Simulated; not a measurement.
C3H4O2 can be A, `OC#CCO`, or B, `C=COC=O`.

Isolated molecules relaxed with PBE0-D4/def2-TZVP; ΔE leaves out vibrations. CCSD(T)/CBS adds triple-zeta CCSD(T) − MP2 to the extrapolated MP2 energy (def2 sets, frozen cores). Functionals use def2-TZVPP. B3LYP here is the variant with VWN-RPA as its local correlation; programs differ in this. Each species was taken in one conformer, which may not be the lowest.

Problem. Which isomer does CCSD(T)/CBS put lower? Give the gap. (Estimate.)

Solution. The calculation gave: B, by 38.8 kcal/mol.

Problem. Give E(B) − E(A) in kcal/mol with B3LYP, PBE-D4, r2SCAN-D4, CCSD(T)/def2-SVP, CCSD(T)/def2-TZVPP, CCSD/def2-TZVPP, PBE0-D4. (Best estimate.)

Solution. Computed: B3LYP -40.9, PBE-D4 -41.2, r2SCAN-D4 -42.6, CCSD(T)/def2-SVP -45.4, CCSD(T)/def2-TZVPP -40.1, CCSD/def2-TZVPP -39.2, PBE0-D4 -39.9. None reverses the order clearly.

Problem. Does the order hold for the free energy at 298.15 K (harmonic terms from PBE0-D4)? (Estimate.)

Solution. The calculation gave: Yes: G(B) − G(A) = -38.1 kcal/mol, for one conformer each.

Largest T1 diagnostic: 0.015.

From PBE to PBE0 (25 % exact exchange), in def2-TZVPP and without D4, E(B) − E(A) moves by +1.2 kcal/mol. At CCSD(T), def2-SVP lies −6.6 kcal/mol from the extrapolated value and def2-TZVPP −1.3 kcal/mol.

Wall times of runs on species here (9 atoms): PBE-D4/def2-TZVPP single point (2 runs), 2.9 s each; CCSD(T)/def2-SVP single point (2 runs), 4.9 to 5.5 s each; PBE0-D4/def2-TZVP relaxation (2 runs), 28 to 34 s each; PBE0-D4/def2-TZVP vibrational analysis (2 runs), 2.1 to 2.3 min each. They ran on 2 threads of Arm Neoverse V1. The hosts were shared, and the program was a development build.
